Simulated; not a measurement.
A run for the program: R-wB97M-V/def2-TZVPPD on C3H6 (SMILES C=CC). Files ending in .json are basis or fitting sets from the Basis Set Exchange.

Input:
```yaml
crystal:
  periodic: [false, false, false]
  atoms:
    - {symbol: C, position_ang: [1.12702084, -0.51917632, 3.95291587]}
    - {symbol: C, position_ang: [0.21814738, 0.44037848, 4.10677886]}
    - {symbol: C, position_ang: [-1.26143179, 0.23360270, 4.10871615]}
    - {symbol: H, position_ang: [0.83855043, -1.55700242, 3.82744334]}
    - {symbol: H, position_ang: [2.18752936, -0.30276037, 3.96252461]}
    - {symbol: H, position_ang: [0.55835413, 1.46479630, 4.23456313]}
    - {symbol: H, position_ang: [-1.73348369, 0.80743260, 3.30648496]}
    - {symbol: H, position_ang: [-1.51998184, -0.81736981, 3.97648982]}
    - {symbol: H, position_ang: [-1.69931889, 0.58351742, 5.04742195]}
basis:
  gaussian:
    orbitals: def2-TZVPPD.json
hamiltonian:
  xc: {name: wB97M-V}
scf: {lower_state_search: off}
```

Question: Give the final energy of this run.

Answer: -117.8780 hartree.

Question: How many basis functions does it have, and what does it roughly cost on one machine?

Answer: 213 functions; about 7 core-seconds (a rough figure).
